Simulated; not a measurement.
Input (PBE-QIDH/def2-TZVPD):

Input:
```yaml
crystal:
  periodic: [false, false, false]
  atoms:
    - {symbol: C, position_ang: [0.01271391, 0.96429296, 0.09450453]}
    - {symbol: C, position_ang: [0.74968012, -0.36903942, 0.02506042]}
    - {symbol: C, position_ang: [-0.75912986, -0.34917026, 0.02530572]}
    - {symbol: H, position_ang: [0.01871361, 1.43221813, -0.90372881]}
    - {symbol: H, position_ang: [1.21151338, -0.75423325, -0.89420606]}
    - {symbol: H, position_ang: [1.27979107, -0.73318520, 0.91105030]}
    - {symbol: H, position_ang: [-1.29835796, -0.69923418, 0.91146945]}
    - {symbol: H, position_ang: [-1.23124509, -0.72206515, -0.89380892]}
basis:
  gaussian:
    orbitals: def2-TZVPD
hamiltonian:
  xc: {name: PBE-QIDH}
total_charge: -1
magnetization: {spin_polarized: false}
correlation: {electrons: outside_noble_gas}
```

Output:

```
Functional definition: PBE-QIDH
integrals: 0.16 GiB planned
1078 factors; integrals over basis functions are off by at most 1.2e-3 eV
mean field: 0.68 GiB planned
mean field evaluation 1: about -3179.4341 eV, gradient 2.2e1 eV
mean field evaluation 2: about -3179.4337 eV, gradient 2.2e1 eV
mean field evaluation 4: about -3180.8484 eV, gradient 3.0e0 eV
mean field evaluation 8: about -3180.8802 eV, gradient 4.9e-2 eV
mean field evaluation 16: about -3180.8803 eV, gradient 1.8e-5 eV
mean field -3180.88026139 eV, -116.8951935280 hartree, gradient 4.1e-6 eV, S^2 0.000000; 0 other end points of the search recorded, 0 dependent functions left out
3 core orbitals not correlated
reference -3180.88027397 eV, -116.8951939903 hartree; 9, 9 occupied and 144, 144 virtual orbitals, 1078 factors
second order -16.00506658 eV of doubles, -0.00000000 eV of singles
Total energy: -3186.21529617 eV, -117.0912524398 hartree
```
